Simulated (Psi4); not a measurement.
**H3O+ (oxonium): CCSD(T)/def2-SVP (sweep point 4)**

What is the vertical singlet–triplet gap of H3O+ (oxonium) at CCSD(T)/def2-SVP (sweep point 4)? Input form: a Python script.

The calculation is run with Psi4 1.11.

### 1 The molecule

H3O+: 4 atoms, total charge +1, spin state singlet. SMILES: `[OH3+]`. The coordinates come from a PBE0-D4/def2-TZVP relaxation.

Bond lengths: O1–H2 0.978 Å, O1–H3 0.978 Å, O1–H4 0.978 Å. Angles: H2–O1–H3 113.0°, H2–O1–H4 113.0°, H3–O1–H4 113.0°.

### 2 A single-point energy at CCSD(T)/def2-SVP (sweep point 4)

Contents of h3o.py:

```python
import psi4

psi4.set_memory(1600000000)
psi4.set_num_threads(1)
psi4.set_output_file('output.dat', False)

mol = psi4.geometry("""
1 1
O      0.181970    -0.056700    -0.052760
H      0.219060     0.918440     0.015140
H     -0.408890    -0.368290    -0.767380
H      0.007860    -0.493450     0.805020
symmetry c1
""")

psi4.set_options({
    'basis': 'def2-SVP',
    'puream': True,
    'scf_type': 'pk',
    'num_frozen_docc': 1,
})

E = psi4.energy("ccsd(t)")
print(f'ccsd(t) energy: {E:.10f} Eh')
```

The run is started by

```sh
$ python h3o.py
```

output.dat:

```text
[...]
  Running in c1 symmetry.
[...]
  Nuclear repulsion =   13.956307360664804
[...]
  Multiplicity = 1
[...]
  Nalpha       = 5
  Nbeta        = 5
[...]
    Number of basis functions: 29
[...]
   @RHF iter   1:   -76.21062439735861    8.12318e-02   8.85023e-03 ADIIS/DIIS
[...]
   @RHF iter   9:   -76.24653162950199   -4.40536e-13   2.04947e-09 DIIS
[...]
    Orbital Energies [Eh]
    ---------------------
    Doubly Occupied:
       1A    -21.001296     2A     -1.780093     3A     -1.137080
       4A     -1.137049     5A     -0.952552
[...]
  @RHF Final Energy:   -76.24653162950199
   => Energetics <=
    Nuclear Repulsion Energy =             13.9563073606648036
    One-Electron Energy =                -128.3895379358760920
    Two-Electron Energy =                  38.1866989457092956
    Total Energy =                        -76.2465316295019875
[...]
 Multipole Moments:
 ------------------------------------------------------------------------------------
     Multipole            Electronic (a.u.)      Nuclear  (a.u.)        Total (a.u.)
 ------------------------------------------------------------------------------------
 L = 1.  Multiply by 2.5417464519 to convert [e a0] to [Debye]
 Dipole X            :         -0.0371404           -0.5737000           -0.6108404
 Dipole Y            :          0.0116035            0.1787591            0.1903625
 Dipole Z            :          0.0107421            0.1663531            0.1770952
 Magnitude           :                                                    0.6638725
[...]
      * MP2 total energy                      =  -76.449008272911442
[...]
      * CCSD total energy                     =  -76.460246939426739
[...]
      * CCSD(T) total energy                  =  -76.463346205217164
```

On the terminal:

```text
ccsd(t) energy: -76.4633462052 Eh
```

Wall time 5.1 s (1 thread of Intel Xeon at 2.70GHz, shared host); peak memory 0.19 GiB.

### 3 The triplet at the same level

Contents of run.py:

```python
import psi4

psi4.set_memory('1600 MB')
psi4.set_num_threads(1)
psi4.set_output_file('run.log', False)

molecule = psi4.geometry("""
1 3
O      0.181970    -0.056700    -0.052760
H      0.219060     0.918440     0.015140
H     -0.408890    -0.368290    -0.767380
H      0.007860    -0.493450     0.805020
units angstrom
symmetry c1
""")

psi4.set_options(dict(basis='def2-SVP', reference='uhf', puream=True, scf_type='pk', num_frozen_docc=1, maxiter=100))

E = psi4.energy("ccsd(t)")
print(f'ccsd(t) energy: {E:.10f} Eh')
```

The run is started by

```sh
$ python run.py
```

run.log:

```text
[...]
  Running in c1 symmetry.
[...]
  Nuclear repulsion =   13.956307360664804
[...]
  Multiplicity = 3
[...]
  Nalpha       = 6
  Nbeta        = 4
[...]
    Number of basis functions: 29
[...]
   @UHF iter   1:   -75.79705435862584    4.94802e-01   1.19504e-02 ADIIS/DIIS
[...]
   @UHF iter  12:   -75.85705148216226   -7.10543e-13   6.33599e-09 DIIS
[...]
   @S^2 Observed:                2.003821300E+00
[...]
    Orbital Energies [Eh]
    ---------------------
    Alpha Occupied:
       1A    -21.246130     2A     -2.036305     3A     -1.323860
       4A     -1.323836     5A     -1.279236     6A     -0.467658
    Alpha Virtual:
       7A     -0.132759     8A     -0.132752     9A      0.338657
      10A      0.338714    11A      0.377353    12A      0.564767
      13A      0.726021    14A      0.726031    15A      0.886766
      16A      1.037663    17A      1.037741    18A      1.425875
      19A      1.643453    20A      1.723274    21A      1.723344
      22A      2.058662    23A      2.058714    24A      2.189782
      25A      2.929331    26A      2.929428    27A      3.191502
[...]
  @UHF Final Energy:   -75.85705148216226
   => Energetics <=
    Nuclear Repulsion Energy =             13.9563073606648036
    One-Electron Energy =                -126.3844105060910294
    Two-Electron Energy =                  36.5710516632639582
    Total Energy =                        -75.8570514821622623
  UHF NO Occupations:
  HONO-2 :    4  A 1.9983552
  HONO-1 :    5  A 1.0000000
[...]
 Multipole Moments:
 ------------------------------------------------------------------------------------
     Multipole            Electronic (a.u.)      Nuclear  (a.u.)        Total (a.u.)
 ------------------------------------------------------------------------------------
 L = 1.  Multiply by 2.5417464519 to convert [e a0] to [Debye]
 Dipole X            :          0.5174926           -0.5737000           -0.0562073
 Dipole Y            :         -0.1613171            0.1787591            0.0174420
 Dipole Z            :         -0.1499308            0.1663531            0.0164223
 Magnitude           :                                                    0.0610997
[...]
      * MP2 total energy                      =  -76.025925151861614
[...]
      * CCSD total energy                     =  -76.044072998518601
[...]
      * CCSD(T) total energy                     =  -76.047410998131966
```

On the terminal:

```text
ccsd(t) energy: -76.0474109981 Eh
```

Wall time 4.2 s (1 thread of Intel Xeon at 2.70GHz, shared host); peak memory 0.19 GiB.

### 4 Outcome

Level: CCSD(T)/def2-SVP (sweep point 4), 1 core orbital frozen.

| quantity | value |
| --- | --- |
| singlet: total energy | -76.46335 Eh |
| singlet: HOMO energy (Hartree–Fock orbitals) | -25.92 eV |
| singlet: LUMO energy (Hartree–Fock orbitals) | -3.48 eV |
| singlet: HOMO–LUMO gap (Hartree–Fock orbitals) | 22.44 eV |
| singlet: correlation energy (1 core orbital frozen) | -216.8 mEh |
| singlet: (T) correction | -3.10 mEh |
| singlet: T1 diagnostic | 0.006 |
| triplet: total energy | -76.04741 Eh |
| triplet: HOMO energy (Hartree–Fock orbitals) (highest over α and β) | -12.73 eV |
| triplet: LUMO energy (Hartree–Fock orbitals) (lowest over α and β) | -11.69 eV |
| triplet: correlation energy (1 core orbital frozen) | -190.4 mEh |
| triplet: (T) correction | -3.34 mEh |
| triplet: ⟨S²⟩ of the reference determinant | 2.004 |
| triplet: T1 diagnostic | 0.012 |
| vertical energy of the triplet above the singlet | 11.318 eV |

**Reading.** At this shape the triplet lies 11.32 eV (1092 kJ/mol) above the singlet. The triples (singlet) make up 1.4 % of the correlation energy. The triples (triplet) make up 1.8 % of the correlation energy.
